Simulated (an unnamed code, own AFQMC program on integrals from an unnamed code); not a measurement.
**CH$_{4}$Cl$_{2}$OSeSi⁺, doublet in def2-SVP, levels against AFQMC with the constraint released**

```xyz
10

C     0.6050   -1.5099    0.0175
O     0.4726   -0.3168   -0.7190
Si   -0.6082    0.8823   -0.4447
Cl   -2.5325    0.1698   -0.5881
Cl   -0.2612    2.2535   -1.9196
Se   -0.4665    1.7742    1.6297
H     1.4665   -2.0630   -0.3820
H    -0.2949   -2.1400   -0.0789
H     0.7792   -1.3064    1.0881
H     0.9232    2.2051    1.4000
```

Basis def2-SVP. Noble-gas cores (and the filled d shells of Ga–Kr and In–Xe) are frozen. Integrals, coupled cluster, full CI and functionals: unnamed code; the random walks run on the same integrals in our own AFQMC program. The CISD trial takes its coefficients from CCSD amplitudes. Released means that phaseless walkers are propagated on without the constraint, phases kept. ± is one standard error of the sampling. No spin–orbit coupling.

Determinant: UHF, the one that the program's search chose, which needn't be the lowest solution. The geometry is a PBE0/def2-SVP stationary point of this or a neighbouring charge and spin state.

No full CI on the walks' own integrals is used here. The released AFQMC energy serves as the reference, which it does only where one determinant dominates, the energy is flat over the last release times and near the phaseless one (40 meV or 2 meV an electron, half that with transition metals). On small molecules, where full CI could be run and the noise was under 10 meV, such values lay within 10 meV of it in 19 cases of 20, a flattering rate, since the rule was set on those same cases; what remains of the bias isn't in the error bar.

Cautions: no relativity below Rb; no spin-orbit coupling; inner d shell frozen; the released value is read at 0.63 1/Eh with a noise of 27 meV, more than in the cases checked, later times being too noisy (meV from the phaseless value at times in 1/Eh: 1 ± 28 at 0.21, -43 ± 28 at 0.42, -43 ± 27 at 0.63, -87 ± 50 at 0.90).

* T1 diagnostic: 0.0159
* weight of the determinant in the CISD state: 0.740
* ⟨S²⟩ of the determinant: 0.761
* size of the correlated space: 37 electrons in 103 orbitals

```
  level  correlation energy (eV)
    MP2                 -21.1151
   CCSD                 -22.8086
CCSD(T)                 -23.4260
```

Estimate where AFQMC with the constraint released lies against CCSD(T) on the same integrals.

4.67 ± 0.98 mEh below CCSD(T).

Reference: AFQMC with the constraint released, correlation energy -23.553 ± 0.027 eV.

```csv
level,E − E(reference) (mEh),share of correlation (%)
CCSD(T),4.67 ± 0.98,99.46
ph-AFQMC/CISD,1.59 ± 1.13,99.82
```

Released energies are given only where the last usable release times agree within the noise; a slower fall can still hide under it.

Wall times with 10 atoms in the input: CCSD(T)/def2-SVP in the unnamed code, 7 s on one NVIDIA H100 GPU, with one thread of AMD EPYC 7R13 (Zen 3). The hosts and some GPUs were shared with other jobs. The unnamed code was a development build.
